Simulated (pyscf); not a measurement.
Elementary routes open to `[OH][BH][F]` + `[H][H]` in the gas phase (singlet surface):
A. `[BH2][F]` + `[OH2]` (B–O, H–H broken; B–H, H–O formed)
B. `[BH2][OH]` + `[FH]` (B–F, H–H broken; B–H, F–H formed)

Structures and frequencies: ωB97X-D3(BJ)/def2-SVP in PySCF.

Problem. Rank the routes by free-energy barrier at 1200 K, lowest first, for ωB97M-D3(BJ)/def2-TZVP energies (ideal gas, 1 atm, RRHO with modes under 100 cm⁻¹ raised to 100, one conformer, R ln 2 for chiral ones without a mode under 150 cm⁻¹).

Solution. A (3.67 eV), B (3.85 eV)

Route A is the fastest of these, ahead of the next by 0.18 eV. The most stable products are those of A (ΔG = +1.28 eV), so kinetics and thermodynamics agree. At 298 K A is still the fastest. A: On the product side the descent ends in an adduct with a B–O contact, 0.46 eV under the separated species and 1.10 eV under the saddle at ωB97X-D3(BJ)/def2-TZVP. Only these routes are compared; each barrier is that of the saddle found, and lower ones may exist.
